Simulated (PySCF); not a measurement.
Work out the structure from these simulated measurements.

Formula: C4H5N.

* Rotational structure: rotational constants A, B, C: 12.224, 3.557, 2.803 GHz [GFN2-xTB]
* UV, first state: lowest singlet excitation: 6.17 eV (201 nm, f = 0.358) [TDDFT B3LYP/def2-SVPD]
* Dipole: 4.27 D [B3LYP/def2-SVPD]
* Triplet: lowest triplet excitation (Tamm–Dancoff): 3.76 eV [TDA B3LYP/def2-SVPD]
* Polarisability: 53.7 au [B3LYP/def2-SVPD]
* XPS: C1s 291.4, C1s 291.4, C1s 291.7, C1s 292.1, N1s 404.7 eV [ΔSCF SCAN, pcX-2 on the ionised atom, pcseg-1 elsewhere, spin-free X2C]

The electronic properties come from PySCF, for the isolated species, density fitting. Levels stand in brackets. Geometry: GFN2-xTB; no solvent, vibrations or thermal averaging.

Question: What is the compound? Reason from the data.

Answer: Numbering: `[CH3:1]/[CH:2]=[CH:3]\[C:4]#[N:5]`. Its formula, C4H5N, gives 3 degrees of unsaturation: 0 rings and 3 π bonds in the structure found. The core levels belong to: C1s 291.4 eV, allylic carbon [C1]; C1s 291.4 eV, alkene CH carbon [C2]; C1s 291.7 eV, alkene CH carbon [C3]; C1s 292.1 eV, nitrile carbon [C4]; N1s 404.7 eV, nitrile nitrogen [N5]. The hole state at 291.4 eV has ⟨S²⟩ = 0.85 against 0.75, so that value is less sure. S1 is mainly HOMO→LUMO (weight 0.91); the largest Löwdin shares of the orbital it empties are 0.26 on each of 2 atoms of one kind (alkene CH carbon), 0.20 on the nitrile nitrogen and 0.13 on the nitrile carbon, of the orbital it fills 0.33 on an alkene CH carbon, 0.22 on an alkene CH carbon, 0.16 on the nitrile nitrogen and 0.13 on the nitrile carbon. The optimised geometry has point group Cs and is an asymmetric top. Structure: `C(/C)=C/C#N` (c-crotononitrile). Computed isomers that give other values at the same levels: `[C-]#[N+]CC=C` (rotational constant A: 19.511 GHz; this holds for the one conformer computed); `[C-]#[N+]C1CC1` (rotational constant A: 16.040 GHz; this holds for the one conformer computed); `N#CC1CC1` (rotational constant A: 16.007 GHz; this holds for the one conformer computed). The assignments are read from this structure; whether some other isomer fits the data as well wasn't checked.

Run times: 5 timed runs behind this (inputs of 10 atoms) took 5.6 to 23 s of wall time each (median 7 s), on one thread (processor not recorded). Among them: TDDFT B3LYP/def2-SVPD, 10 s.
